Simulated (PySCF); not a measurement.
Telling isomers of C$_{5}$H$_{5}$N apart by NMR

Computational details: J: B3LYP/pcJ-1 (spin–dipole term left out of most H,H and C,H couplings), GIAO PBE0/pcSseg-1 shieldings, PBE0-D3(BJ)/def2-SVP geometry, in PySCF (no solvent model, one averaged value for each set of equivalent atoms, relativity neglected, single conformer).

References, each an isolated molecule treated in the same way: $^{1}$H and $^{13}$C against TMS. Multiplet labels drop J under 1 Hz and among equivalent protons, and merge close values. Unscaled 3J(H,H) run several per cent high. Shifts are as computed. Against solution values, carbons near 30 ppm lie about +2 ppm off and those near 130 ppm about +5 ppm. Of 1309 compounds with measured shifts, 239 miss one by over three times the rms of a fit or turn the order of signals round; such compounds aren't used in these exercises. OH and NH positions are gas-phase values without hydrogen bonding to other molecules.

(1) Tabulate the signals of `C#CC#CCN`, `N#C[C@]12C[C@H]1C2` and their relative energies.

(2) What is the quickest way to tell C#CC#CCN from N#C[C@]12C[C@H]1C2?

Answers

(1) 
```tsv
SMILES	carbon types	δC	δH	E rel. (kcal/mol)
C#CC#CCN	3×C 1×CH 1×CH2	79.3, 74.4, 72.5, 71.5, 35.3	3.71 (d, 2H), 1.73 (t, 1H), 0.13 (br s, 2H)	34.4
N#C[C@]12C[C@H]1C2	2×C 1×CH 2×CH2	124.6, 37.3, 13.7, -6.0	2.13 (tt, 1H), 1.77 (d, 2H), 1.03 (d, 2H)	0.0
```

Energies are electronic energies at PBE0/pcSseg-1 on these geometries, without zero-point or thermal terms, each for the one conformer computed, which needn't be the lowest.

(2) Count the carbon signals: 5 against 4. The first has a terminal alkyne carbon (CH) at 71.5 ppm, the second a three-membered-ring carbon (C) at -6.0 ppm. Their most deshielded carbons lie at 79.3 and 124.6 ppm. In the proton spectra the most deshielded non-exchanging signals are 3.71 (d, J = 2.4 Hz, 2H) and 2.13 (tt, J = 3.5, 1.6 Hz, 1H).

Wall time of the runs with 11 atoms in the input: PBE0/pcSseg-1 NMR shielding (2 runs), 8.9 to 9.5 s each; B3LYP/pcJ-1 indirect spin-spin coupling (2 runs), 22 to 25 s each. They ran on one thread (processor not recorded). The times give a sense of scale, and aren't a controlled comparison.
